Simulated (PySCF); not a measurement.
PySCF input (PBE0/def2-TZVPD):

```python
from pyscf import gto, scf, dft

mol = gto.M(
    atom='''
    F     0.00000000    0.00000000    0.00000000
    ''',
    basis='def2-tzvpd',
    charge=0,
    spin=1,
    symmetry='D2h',
    verbose=4,
)

mf = dft.UKS(mol, xc='pbe0').density_fit(auxbasis='def2-universal-jkfit')
mf.grids.level = 3
mf.conv_tol = 1e-9
mf.max_cycle = 100
mf.max_memory = 1500
mf.kernel()
if not mf.converged:
    mf = mf.newton()
    mf.kernel(mf.make_rdm1())
mf.analyze()
```

End of the output:

```
Extra cycle  E= -99.677041367657  delta_E= -3.84e-13  |g|= 1.12e-06  |ddm|= 9.83e-07
converged SCF energy = -99.677041367657  <S^2> = 0.75179909  2S+1 = 2.0017983
**** SCF Summaries ****
Total Energy =                         -99.677041367656969
Nuclear Repulsion Energy =               0.000000000000000
One-electron Energy =                 -139.158606100858577
Two-electron Energy =                   39.481564733201608
Two-electron Coulomb Energy =           49.762372139698030
DFT Exchange-Correlation Energy =      -10.280807406496420
HOMO-LUMO gap [eV] =                     5.853838809792045
Wave-function symmetry = B3u
alpha occupancy for each irrep:     Ag  B1g  B2g  B3g   Au  B1u  B2u  B3u
                                     2    0    0    0    0    1    1    1
beta  occupancy for each irrep:     Ag  B1g  B2g  B3g   Au  B1u  B2u  B3u
                                     2    0    0    0    0    1    1    0
**** MO energy ****
alpha MO #1 (Ag #1), energy= -24.8741194345556 occ= 1
alpha MO #2 (Ag #2), energy= -1.26822942554023 occ= 1
alpha MO #3 (B3u #1), energy= -0.588811131721113 occ= 1
alpha MO #4 (B1u #1), energy= -0.493666046510773 occ= 1
alpha MO #5 (B2u #1), energy= -0.493666046510775 occ= 1
alpha MO #6 (Ag #3), energy= 0.0884973548316808 occ= 0
alpha MO #7 (B3u #2), energy= 0.102324086602569 occ= 0
alpha MO #8 (B1u #2), energy= 0.108928645252427 occ= 0
alpha MO #9 (B2u #2), energy= 0.108928645252427 occ= 0
alpha MO #10 (Ag #4), energy= 0.469786981309126 occ= 0
alpha MO #11 (B1g #1), energy= 0.473225373517301 occ= 0
alpha MO #12 (B2g #1), energy= 0.473225373517301 occ= 0
alpha MO #13 (B3g #1), energy= 0.484456307799866 occ= 0
alpha MO #14 (Ag #5), energy= 0.484456309347752 occ= 0
alpha MO #15 (B3u #3), energy= 0.658498784234141 occ= 0
alpha MO #16 (B1u #3), energy= 0.690431434914115 occ= 0
alpha MO #17 (B2u #3), energy= 0.690431434914119 occ= 0
alpha MO #18 (Ag #6), energy= 0.841412910606977 occ= 0
alpha MO #19 (Ag #7), energy= 2.13415819675222 occ= 0
alpha MO #20 (B1g #2), energy= 2.14963303135798 occ= 0
alpha MO #21 (B2g #2), energy= 2.14963303135797 occ= 0
alpha MO #22 (B3g #2), energy= 2.19952696967831 occ= 0
alpha MO #23 (Ag #8), energy= 2.19952697971269 occ= 0
alpha MO #24 (B3u #4), energy= 3.16458998534176 occ= 0
alpha MO #25 (B1u #4), energy= 3.23752281934671 occ= 0
alpha MO #26 (B2u #4), energy= 3.23752281934671 occ= 0
alpha MO #27 (Ag #9), energy= 3.77438461317593 occ= 0
alpha MO #28 (B3u #5), energy= 6.75205137069173 occ= 0
alpha MO #29 (B1u #5), energy= 6.76245561593309 occ= 0
alpha MO #30 (B2u #5), energy= 6.76245561593309 occ= 0
alpha MO #31 (Au #1), energy= 6.79411372509536 occ= 0
alpha MO #32 (B3u #6), energy= 6.79411376296448 occ= 0
alpha MO #33 (B1u #6), energy= 6.84741586400645 occ= 0
alpha MO #34 (B2u #6), energy= 6.84741586400646 occ= 0
alpha MO #35 (Ag #10), energy= 8.28845439962095 occ= 0
alpha MO #36 (B1g #3), energy= 8.31368843870445 occ= 0
alpha MO #37 (B2g #3), energy= 8.31368843870444 occ= 0
alpha MO #38 (B3g #3), energy= 8.39070846097277 occ= 0
alpha MO #39 (Ag #11), energy= 8.39070850500753 occ= 0
alpha MO #40 (Ag #12), energy= 56.6348278548461 occ= 0
beta  MO #1 (Ag #1), energy= -24.8410657177848 occ= 1
beta  MO #2 (Ag #2), energy= -1.16704160581817 occ= 1
beta  MO #3 (B1u #1), energy= -0.461488977453133 occ= 1
beta  MO #4 (B2u #1), energy= -0.461488977453132 occ= 1
beta  MO #5 (B3u #1), energy= -0.246364367281142 occ= 0
beta  MO #6 (Ag #3), energy= 0.0971404700454812 occ= 0
beta  MO #7 (B1u #2), energy= 0.110022409719803 occ= 0
beta  MO #8 (B2u #2), energy= 0.110022409719804 occ= 0
beta  MO #9 (B3u #2), energy= 0.119648418489287 occ= 0
beta  MO #10 (Ag #4), energy= 0.484721751306878 occ= 0
beta  MO #11 (B3g #1), energy= 0.484721768251285 occ= 0
beta  MO #12 (B1g #1), energy= 0.486086679982006 occ= 0
beta  MO #13 (B2g #1), energy= 0.486086679982006 occ= 0
beta  MO #14 (Ag #5), energy= 0.491197856892865 occ= 0
beta  MO #15 (B1u #3), energy= 0.699413363963312 occ= 0
beta  MO #16 (B2u #3), energy= 0.699413363963316 occ= 0
beta  MO #17 (B3u #3), energy= 0.724202312721176 occ= 0
beta  MO #18 (Ag #6), energy= 0.864247025877404 occ= 0
beta  MO #19 (Ag #7), energy= 2.20711220728994 occ= 0
beta  MO #20 (B3g #2), energy= 2.20711234558238 occ= 0
beta  MO #21 (B1g #2), energy= 2.21695986600536 occ= 0
beta  MO #22 (B2g #2), energy= 2.21695986600536 occ= 0
beta  MO #23 (Ag #8), energy= 2.23358265689645 occ= 0
beta  MO #24 (B1u #4), energy= 3.26027565045054 occ= 0
beta  MO #25 (B2u #4), energy= 3.26027565045054 occ= 0
beta  MO #26 (B3u #4), energy= 3.30408577092906 occ= 0
beta  MO #27 (Ag #9), energy= 3.83072470741842 occ= 0
beta  MO #28 (B3u #5), energy= 6.84805977334443 occ= 0
beta  MO #29 (Au #1), energy= 6.8480617035513 occ= 0
beta  MO #30 (B1u #5), energy= 6.85128024713561 occ= 0
beta  MO #31 (B2u #5), energy= 6.85128024713561 occ= 0
beta  MO #32 (B1u #6), energy= 6.85679912809216 occ= 0
beta  MO #33 (B2u #6), energy= 6.85679912809216 occ= 0
beta  MO #34 (B3u #6), energy= 6.86840120914623 occ= 0
beta  MO #35 (Ag #10), energy= 8.40593633239563 occ= 0
beta  MO #36 (B3g #3), energy= 8.40594095117521 occ= 0
beta  MO #37 (B1g #3), energy= 8.42505912170317 occ= 0
beta  MO #38 (B2g #3), energy= 8.42505912170316 occ= 0
beta  MO #39 (Ag #11), energy= 8.45932759684331 occ= 0
beta  MO #40 (Ag #12), energy= 56.665994895314 occ= 0
 ** Mulliken pop alpha/beta on meta-lowdin orthogonal AOs **
 ** Mulliken pop       alpha | beta **
pop of  0 F 1s        0.99998 | 0.99999
pop of  0 F 2s        0.99962 | 0.99968
pop of  0 F 3s        0.00002 | 0.00020
pop of  0 F 4s        0.00001 | 0.00001
pop of  0 F 5s        0.00000 | 0.00000
pop of  0 F 6s        0.00000 | 0.00000
pop of  0 F 2px       0.99766 | 0.00000
pop of  0 F 2py       0.99966 | 0.99978
pop of  0 F 2pz       0.99966 | 0.99978
pop of  0 F 3px       0.00217 | 0.00000
pop of  0 F 3py       0.00013 | 0.00002
pop of  0 F 3pz       0.00013 | 0.00002
pop of  0 F 4px       0.00008 | 0.00000
pop of  0 F 4py       0.00007 | 0.00007
pop of  0 F 4pz       0.00007 | 0.00007
pop of  0 F 5px       0.00003 | 0.00000
pop of  0 F 5py       0.00010 | 0.00013
pop of  0 F 5pz       0.00010 | 0.00013
pop of  0 F 3dxy      0.00000 | 0.00000
pop of  0 F 3dyz      0.00000 | 0.00000
pop of  0 F 3dz^2     0.00009 | 0.00003
pop of  0 F 3dxz      0.00000 | 0.00000
pop of  0 F 3dx2-y2    0.00027 | 0.00009
pop of  0 F 4dxy      0.00000 | 0.00000
pop of  0 F 4dyz      0.00000 | 0.00000
pop of  0 F 4dz^2     0.00000 | 0.00000
pop of  0 F 4dxz      0.00000 | 0.00000
pop of  0 F 4dx2-y2    0.00000 | 0.00000
pop of  0 F 5dxy      0.00000 | 0.00000
pop of  0 F 5dyz      0.00000 | 0.00000
pop of  0 F 5dz^2     0.00000 | 0.00000
pop of  0 F 5dxz      0.00000 | 0.00000
pop of  0 F 5dx2-y2    0.00000 | 0.00000
pop of  0 F 4f-3      0.00004 | 0.00000
pop of  0 F 4f-2      0.00000 | 0.00000
pop of  0 F 4f-1      0.00000 | 0.00000
pop of  0 F 4f+0      0.00001 | 0.00000
pop of  0 F 4f+1      0.00002 | 0.00000
pop of  0 F 4f+2      0.00002 | 0.00000
pop of  0 F 4f+3      0.00004 | 0.00000
In total             5.00000 | 4.00000
 ** Mulliken atomic charges   ( Nelec_alpha | Nelec_beta ) **
charge of  0F =     -0.00000  (     5.00000      4.00000 )
Dipole moment(X, Y, Z, Debye):  0.00000,  0.00000,  0.00000
```
